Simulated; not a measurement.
Input file for the program: R-PBE/def2-TZVPPD on CH5F (a complex), monomers drawn apart or pushed together. Files ending in .json are basis or fitting sets from the Basis Set Exchange.

Input:
```yaml
crystal:
  periodic: [false, false, false]
  atoms:
    - {symbol: F, position_ang: [-0.30930747, -0.02402792, -0.31728572]}
    - {symbol: H, position_ang: [-0.24903741, -0.01129726, 0.60755849]}
    - {symbol: C, position_ang: [0.11190141, -0.03725617, 4.71908715]}
    - {symbol: H, position_ang: [-0.09136968, 0.97911705, 4.37929425]}
    - {symbol: H, position_ang: [0.18932585, -0.03063359, 5.80474893]}
    - {symbol: H, position_ang: [-0.70295959, -0.70299301, 4.43220234]}
    - {symbol: H, position_ang: [1.05480928, -0.39346010, 4.30314055]}
basis:
  gaussian:
    orbitals: def2-TZVPPD.json
hamiltonian:
  xc: {name: PBE}
scf: {lower_state_search: off}
```

Question: Predict the final total energy.

Answer: -140.8613 hartree.
